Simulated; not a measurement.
Two isomers of C3H5FO: A = `FCC1CO1`, B = `FC1COC1`.

Calculated with an electronic-structure code (gas phase, PBE0-D4/def2-TZVP geometries, no zero-point term in ΔE). CCSD(T)/CBS is the MP2 limit (def2-TZVPP, def2-QZVPP) plus CCSD(T) − MP2 in def2-TZVPP, frozen cores. DFT in def2-TZVPP. B3LYP here is the variant with VWN-RPA as its local correlation; programs differ in this. One conformer a species, not always the lowest.

(1) Which isomer does CCSD(T)/CBS put lower? Give the gap. (Estimate.)

(2) Give E(B) − E(A) in kJ/mol with PBE0-D4, PBE-D4, B3LYP-D4, CCSD(T)/def2-TZVPP, B2PLYP, r2SCAN-D4, HF/def2-TZVPP. (Best estimate.)

Largest T1 diagnostic: 0.011.

Answers

(1) The program gave: B, by 7.4 kJ/mol.

(2) The calculation gave: PBE0-D4 -8.9, PBE-D4 -5.3, B3LYP-D4 -7.0, CCSD(T)/def2-TZVPP -8.2, B2PLYP -5.2, r2SCAN-D4 -2.9, HF/def2-TZVPP -11.1. None reverses the order clearly.

From PBE to PBE0 (25 % exact exchange), in def2-TZVPP and without D4, E(B) − E(A) moves by −3.8 kJ/mol.

Wall times of runs on species here (10 atoms): PBE0-D4/def2-TZVPP single point (2 runs), 1.6 to 9.5 s each; PBE0-D4/def2-TZVP vibrational analysis, 4.1 min. They ran on 4 threads of Arm Neoverse V2 or Intel Xeon at 2.5 GHz. The hosts were shared, so the times are rough. The program was a development build.
